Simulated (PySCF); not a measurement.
Structure elucidation problem

An unknown has the formula C3H3N3. Its calculated NMR data are:

¹H NMR (300 MHz, computed): δ 10.13 (d, J = 2.4 Hz, 1H), 9.73 (t, J = 2.5 Hz, 1H), 8.72 (d, J = 2.6 Hz, 1H).

¹³C{¹H} NMR (computed): δ 164.0, 157.9, 153.5.

PySCF 2.14.0 with density-fitted response routines calculation with GFN2-xTB structure, spin–spin couplings from B3LYP/pcJ-1 and PBE0/pcSseg-1 with gauge-including orbitals; no relativistic terms, no solvent model, single conformer.

References, each an isolated molecule treated in the same way: ¹H (σ = 31.72 ppm), ¹³C (σ = 186.93 ppm) vs TMS.

Q: Propose a structure and justify it.

A: 
- Rings plus π bonds: 4 (1 ring in the answer).
- 3 carbon signals for 3 carbons: no two carbons are equivalent.
- Carbon types of the structure: 3 × CH, which accounts for all hydrogens.
- δC 164.0: aromatic CH between two ring heteroatoms.
- δC 157.9, 153.5: aromatic CH next to a ring nitrogen; the adjacent pyridine-type nitrogen withdraws density from it.
- δH 10.13: hydrogen on an aromatic CH between two ring heteroatoms; ring-current deshielding.
- δH 9.73, 8.72: hydrogen on an aromatic CH next to a ring nitrogen; ring current plus the neighbouring ring nitrogen.

The compound is `C1=CN=NC=N1`.

The shifts were computed for this structure.

Multiplet labels drop couplings under 1 Hz and merge nearly equal ones. Unscaled 3J(H,H) at this level run about 10 % above measured values. Shifts are as computed. Against solution values, carbons near 30 ppm lie about +3 ppm off and those near 130 ppm about +5 ppm. Of 1211 compounds with measured shifts, 218 miss one by over three times the rms of a fit or turn the order of signals round; such compounds aren't used in these exercises.

Wall-clock times with 9 atoms in the input: PBE0/pcSseg-1 NMR shielding, 10 s; B3LYP/pcJ-1 indirect spin-spin coupling, 30 s. They ran on one thread (processor not recorded). This isn't a like-for-like benchmark.
